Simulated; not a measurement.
in.yaml

```yaml
crystal:
  periodic: [false, false, false]
  atoms:
    - {symbol: Ge, position_ang: [0.000000, 0.000000, 1.798600]}
    - {symbol: B, position_ang: [0.000000, 0.000000, -0.295700]}
    - {symbol: O, position_ang: [0.000000, 0.000000, -1.502900]}
basis:
  gaussian: {orbitals: cc-pVDZ}
total_charge: 1
magnetization: {spin_polarized: false}
correlation: {method: bccd_t, electrons: outside_noble_gas}
scf: {omitted_lower_state_checks: [cluster_reference]}
output: {forces: true}
```

```sh
$ dft run in.yaml --threads 1 --pin off --events-out ev --progress --plain --max-ram 2393MiB
```

Task: Roughly how long does this take on 1 thread of Intel Xeon, shared host, and how much host memory?

Result: 6 s wall and 0.21 GiB.

```
these checks for a lower state are left out or cut short: cluster_reference
589 factors; integrals over basis functions are off by at most 7.9e-4 eV
mean field evaluation 1: about -59160.8106 eV, gradient 7.4e1 eV
mean field evaluation 2: about -59161.0522 eV, gradient 7.4e1 eV
mean field evaluation 4: about -59172.7661 eV, gradient 1.4e1 eV
mean field evaluation 8: about -59173.8217 eV, gradient 1.1e0 eV
mean field evaluation 16: about -59173.8318 eV, gradient 3.0e-6 eV
mean field evaluation 32: about -59173.8318 eV, gradient 2.9e-6 eV
mean field -59173.83183372 eV, -2174.5982104254 hartree, gradient 2.9e-6 eV, S^2 0.000000; 2 other end points of the search recorded, 0 dependent functions left out
16 core orbitals not correlated: weight in the atoms' cores, before any rotation towards them, 1.000 or more for the frozen orbitals, at most 0.000 for the correlated occupied ones
reference -59173.83183372 eV, -2174.5982104254 hartree; 6, 6 occupied and 33, 33 virtual orbitals, 589 factors
second order -8.56464377 eV of doubles, -0.00000000 eV of singles
cycle   1  -8.35535527 eV  change    2.1e-1 eV  update   1.4e-1
cycle   2  -8.77201830 eV  change   -4.2e-1 eV  update   7.7e-2
cycle   3  -8.94881705 eV  change   -1.8e-1 eV  update   3.6e-2
cycle   4  -8.94349807 eV  change    5.3e-3 eV  update   1.2e-2
cycle   5  -8.94022701 eV  change    3.3e-3 eV  update   4.0e-3
cycle   6  -8.94191317 eV  change   -1.7e-3 eV  update   1.7e-3
cycle   7  -8.94241834 eV  change   -5.1e-4 eV  update   9.8e-4
cycle   8  -8.94167971 eV  change    7.4e-4 eV  update   3.1e-4
cycle   9  -8.94141909 eV  change    2.6e-4 eV  update   1.1e-4
cycle  10  -8.94143966 eV  change   -2.1e-5 eV  update   5.7e-5
cycle  11  -8.94138065 eV  change    5.9e-5 eV  update   1.8e-5
cycle  12  -8.94137015 eV  change    1.0e-5 eV  update   6.3e-6
cycle  13  -8.94137567 eV  change   -5.5e-6 eV  update   3.1e-6
perturbative correction -0.42450678 eV, -0.0156003363 hartree
the calculation of the forces begins
Total energy: -59183.19771616 eV, -2174.9424002567 hartree
Atom 0 at     0.000000     0.000000     1.798600 Å, force    -0.000000    -0.000000     0.397335 eV/Å
Atom 1 at     0.000000     0.000000    -0.295700 Å, force     0.000000     0.000000     0.321085 eV/Å
Atom 2 at     0.000000     0.000000    -1.502900 Å, force    -0.000000    -0.000000    -0.718421 eV/Å
Dipole moment:     0.000000     0.000000     0.919606 e Å
Checks for a lower state left out: cluster_reference
```

Forces (eV/Å):
```
Ge   0.000  0.000  0.397
B    0.000  0.000  0.321
O    0.000  0.000 -0.718
```

The singles that turn the determinant into the Brueckner one have T1 = 0.024.
